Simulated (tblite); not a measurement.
# C4H5FO (SMILES C#COC(C)F): IPEA1-xTB

What is the energy change on altering one bond length of C4H5FO at IPEA1-xTB? The job is set up through a Python script.

The calculation is run with tblite 0.8.0.

8 further runs of the same task are left out: 8 set aside as unsound or not needed.

## (1) Starting point

The species is C4H5FO (11 atoms), meant as a singlet with charge 0. SMILES: `C#COC(C)F`. Geometry: a rough force-field guess. This is one conformer, not always the lowest.

Bond lengths: C1–C2 1.151 Å, C2–O3 1.300 Å, O3–C4 1.460 Å, C4–C5 1.525 Å, C4–F6 1.290 Å, C1–H7 1.086 Å, C4–H8 1.117 Å, C5–H9 1.138 Å, C5–H10 1.114 Å, C5–H11 1.110 Å. Some angles: C1–C2–O3 177.2°, C2–O3–C4 115.6°, O3–C4–C5 107.9°, O3–C4–F6 110.9°, C5–C4–F6 110.6°, C2–C1–H7 175.8°, O3–C4–H8 109.4°, C5–C4–H8 109.8°, F6–C4–H8 108.3°, C4–C5–H9 111.1°.

## (2) The response to a field at IPEA1-xTB

job.py

```python
import json
import numpy as np
from tblite.interface import Calculator
from tblite.library import ffi

symbols = ["C", "C", "O", "C", "C", "F", "H", "H", "H", "H", "H"]
numbers = np.array([6, 6, 8, 6, 6, 9, 1, 1, 1, 1, 1])
positions = np.array([  # bohr
    [-3.281131, -2.142383, -3.027152],
    [-1.308446, -1.927332, -2.137091],
    [0.938627, -1.801854, -1.153111],
    [1.699998, 0.685026, -0.234137],
    [0.719797, 0.970752, 2.460045],
    [4.124138, 0.929367, -0.293097],
    [-5.155362, -2.194350, -3.860333],
    [0.854156, 2.175831, -1.466427],
    [1.321297, 2.853864, 3.307777],
    [1.566961, -0.476589, 3.731831],
    [-1.356445, 0.819952, 2.710623],
])

def dipole(field):
    tb = Calculator("IPEA1-xTB", numbers, positions, charge=0, uhf=0)
    tb.set("verbosity", 0)
    tb.set("accuracy", 0.01)
    tb.add("electric-field", ffi.new("double[3]", list(field)))
    return tb.singlepoint()

F = 0.0005  # field step, atomic units
res = dipole([0.0, 0.0, 0.0])
alpha = np.array([(dipole(F * v).get('dipole') - dipole(-F * v).get('dipole')) / (2 * F) for v in np.eye(3)])
print(f"E = {res.get('energy'):.8f} Eh")
print("polarizability tensor (bohr^3)")
for row in alpha:
    print("".join(f"{v:12.4f}" for v in row))
w = np.linalg.eigvalsh((alpha + alpha.T) / 2)
print("principal values", np.round(w, 3), " isotropic %.3f" % w.mean())
out = {k: np.asarray(res.get(k)).tolist() for k in ("energy", "gradient", "charges", "dipole", "orbital-energies", "orbital-occupations")}
out.update(symbols=symbols, positions=(positions * 0.529177210903).tolist(), alpha=alpha.tolist())
json.dump(out, open("results.json", "w"))
```

Command:

```
$ python job.py
```

The log of the run:

```text
E = -22.49734954 Eh
polarizability tensor (bohr^3)
     36.7504      6.7407     11.0012
      6.7407     20.6168      4.5925
     11.0012      4.5925     22.4650
principal values [16.153 18.293 45.386]  isotropic 26.611
```

It took 0.14 s on 1 thread of Arm Neoverse V2, shared host.

## (3) The distorted shape: the charge distribution at IPEA1-xTB

molecule.sdf

```

     RDKit          3D

 11 10  0  0  0  0  0  0  0  0999 V2000
   -1.7363   -1.1337   -1.6019 C   0  0  0  0  0  0  0  0  0  0  0  0
   -0.6924   -1.0199   -1.1309 C   0  0  0  0  0  0  0  0  0  0  0  0
    0.4967   -0.9535   -0.6102 O   0  0  0  0  0  0  0  0  0  0  0  0
    0.8996    0.3625   -0.1239 C   0  0  1  0  0  0  0  0  0  0  0  0
    0.4328    0.4986    1.1591 C   0  0  0  0  0  0  0  0  0  0  0  0
    2.1824    0.4918   -0.1551 F   0  0  0  0  0  0  0  0  0  0  0  0
   -2.7281   -1.1612   -2.0428 H   0  0  0  0  0  0  0  0  0  0  0  0
    0.4520    1.1514   -0.7760 H   0  0  0  0  0  0  0  0  0  0  0  0
    0.7511    1.4951    1.6077 H   0  0  0  0  0  0  0  0  0  0  0  0
    0.8811   -0.2673    1.8321 H   0  0  0  0  0  0  0  0  0  0  0  0
   -0.6659    0.4188    1.2917 H   0  0  0  0  0  0  0  0  0  0  0  0
  2  1  3  0
  3  2  1  0
  4  3  1  0
  5  4  1  0
  6  4  1  0
  7  1  1  0
  4  8  1  6
  9  5  1  0
 10  5  1  0
 11  5  1  0
M  END
$$$$
```

script.py

```python
import json
import numpy as np
from tblite.interface import Calculator
from rdkit import Chem

mol = Chem.MolFromMolFile("molecule.sdf", removeHs=False, sanitize=False)
symbols = [a.GetSymbol() for a in mol.GetAtoms()]
numbers = np.array([a.GetAtomicNum() for a in mol.GetAtoms()])
positions = mol.GetConformer().GetPositions() / 0.5291772

def energy(solvent=None):
    xtb = Calculator("IPEA1-xTB", numbers, positions, charge=0, uhf=0)
    xtb.set("verbosity", 0)
    if solvent:
        xtb.add("alpb-solvation", solvent)
    return xtb.singlepoint()

res = energy()
solvents = ["nitromethane", "methanol", "acetonitrile", "hexadecane", "ch2cl2", "benzene"]
runs = [energy(s) for s in solvents]
print(f"gas phase: E = {res.get('energy'):.8f} Eh, dipole {np.linalg.norm(res.get('dipole')) * 2.541746:.3f} D")
print("solvent          dG(solv)/kcal/mol   dipole/D")
for s, x in zip(solvents, runs):
    print(f"{s:<14} {(x.get('energy') - res.get('energy')) * 627.5095:12.4f} {np.linalg.norm(x.get('dipole')) * 2.541746:12.3f}")
out = {k: np.asarray(res.get(k)).tolist() for k in ("energy", "gradient", "charges", "dipole", "orbital-energies", "orbital-occupations")}
out.update(symbols=symbols, positions=(positions * 0.529177210903).tolist(), state_energies=[float(x.get("energy")) for x in runs], state_dipoles=[float(np.linalg.norm(x.get("dipole"))) for x in runs])
json.dump(out, open("results.json", "w"))
```

Command:

```
$ python script.py
```

The log of the run:

```text
gas phase: E = -22.47961746 Eh, dipole 2.903 D
solvent          dG(solv)/kcal/mol   dipole/D
nitromethane        -4.0278        3.084
methanol            -4.2631        3.115
acetonitrile        -4.5435        3.083
hexadecane          -3.1835        2.973
ch2cl2              -4.6254        3.079
benzene             -4.4242        3.013
```

It took 0.18 s on 1 thread of Arm Neoverse V2, shared host.

Atomic charges (e):

```
atom  Mulliken
  C1    -0.103
  C2    +0.060
  O3    -0.210
  C4    +0.197
  C5    -0.048
  F6    -0.159
  H7    +0.077
  H8    +0.066
  H9    +0.042
 H10    +0.039
 H11    +0.039
```

## (4) Outcome

Level: IPEA1-xTB.

| quantity | value |
| --- | --- |
| first shape: total energy | -22.49735 Eh |
| first shape: dipole moment | 2.87 D |
| first shape: HOMO energy | -11.40 eV |
| first shape: LUMO energy | -6.23 eV |
| first shape: HOMO–LUMO gap | 5.17 eV |
| first shape: largest force on an atom | 8.916 eV/Å |
| first shape: mean static polarisability | 26.6 bohr³ |
| distorted shape: total energy | -22.47962 Eh |
| distorted shape: dipole moment | 2.90 D |
| distorted shape: HOMO energy | -11.38 eV |
| distorted shape: LUMO energy | -6.26 eV |
| distorted shape: HOMO–LUMO gap | 5.12 eV |
| distorted shape: largest force on an atom | 9.100 eV/Å |
| energy change with the C4–C5 bond shortened from 1.525 to 1.372 Å | 0.483 eV |

What this shows: With the C4–C5 bond shortened from 1.525 to 1.372 Å the energy rises by 0.48 eV (11.1 kcal/mol). The first shape isn't relaxed at this level, so the change isn't measured from a minimum. 
